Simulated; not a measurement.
# AlS: a composite energy at a relaxed geometry

Computed with the Python package of the program (0.2.0).

`composite.py`:
```python
"""A composite energy for AlS: DFT geometry, MP2 basis limit, coupled-cluster correction."""

import itertools

import dft
from ase import Atoms
from ase.data import atomic_numbers, covalent_radii
import numpy as np

BASIS = "def2-SVP"
FUNCTIONAL = "pbe0"
DISPERSION = "d3bj"

atoms = Atoms(["Al", "S"], positions=[
    [0.0, 0.0, 0.0],
    [0.0, 0.0, 2.18],
])
als = dft.Crystal.molecule_from_ase(atoms)

setup = (
    als.calculation()
    .basis(gaussian=BASIS)  # atom-centred Gaussian functions
    .functional(FUNCTIONAL, dispersion=DISPERSION)
    .spin("collinear", total=1)
    .accuracy("medium")  # preset for grids and thresholds
)
symbols = [site.symbol for site in als.cartesian_sites]
start = np.array([site.position_ang for site in als.cartesian_sites], dtype=float)
summary = setup.relax(force_tolerance=0.01).run(threads=1, pin="off").report
end = np.array(summary["positions_ang"])
# pairs closer than 1.2 times the sum of covalent radii, before or after
radius = [covalent_radii[atomic_numbers[s]] for s in symbols]
span = lambda where, i, j: np.linalg.norm(where[i] - where[j])
bonded = [(i, j) for i, j in itertools.combinations(range(len(symbols)), 2) if min(span(start, i, j), span(end, i, j)) < 1.2 * (radius[i] + radius[j])]
print("pair        before    after (A)")
for i, j in bonded:
    print(f"{symbols[i]}{i}-{symbols[j]}{j}".ljust(10), f"{span(start, i, j):8.4f} {span(end, i, j):8.4f}")

minimum = dft.Crystal.molecule()
for symbol, place in zip(symbols, end):
    minimum = minimum.atom(symbol, place.tolist())
at_minimum = minimum.calculation().spin("collinear", total=1)
# MP2 extrapolated to the basis limit, plus the small-basis difference CCSD(T) - MP2
level = lambda method, basis: at_minimum.basis(gaussian=basis).correlation(method).run(threads=1, pin="off").report
small, large, cluster = level("mp2", "cc-pVDZ"), level("mp2", "cc-pVTZ"), level("ccsd_t", "cc-pVDZ")
corr = lambda each: (each["free_energy_ev"] - each["reference_energy_ev"]) / 27.211386246
mp2_limit = (27 * corr(large) - 8 * corr(small)) / 19
pieces = {"HF / cc-pVTZ": large["reference_energy_ev"] / 27.211386246, "MP2 correlation, DZ-TZ limit": mp2_limit, "CCSD(T) - MP2 / cc-pVDZ": corr(cluster) - corr(small)}
for name, value in pieces.items():
    print(f"{name:32s} {value:14.6f} Ha")
print(f"{'sum':32s} {sum(pieces.values()):14.6f} Ha")
print("T1 diagnostic", round(cluster["correlation"]["coupled_cluster"]["t1_diagnostic"], 4))
```

```console
$ python composite.py
pair        before    after (A)
Al0-S1       2.1800   2.0339
HF / cc-pVTZ                        -639.478947 Ha
MP2 correlation, DZ-TZ limit          -0.236277 Ha
CCSD(T) - MP2 / cc-pVDZ               -0.027025 Ha
sum                                 -639.742249 Ha
T1 diagnostic 0.0314
```

The settings weren't tested for convergence. The sum leaves out core correlation, relativity, the Hartree-Fock basis error and zero-point energy; a DZ-TZ extrapolation is rough. The species is open-shell (spin multiplicity 2). Inner cores stay frozen, so this is valence correlation. For Al to Cl the sets with a tight d function, cc-pV(X+d)Z, are usual. The spin state was assumed, and another may lie lower. An extrapolation from small basis sets is rough. Wall time of the script: 8.1 s on 1 thread of Arm Neoverse V2, with other jobs on the host, peak memory 0.19 GiB.

(A comment or docstring line of the script was reworded after the run, the code is as it ran.)
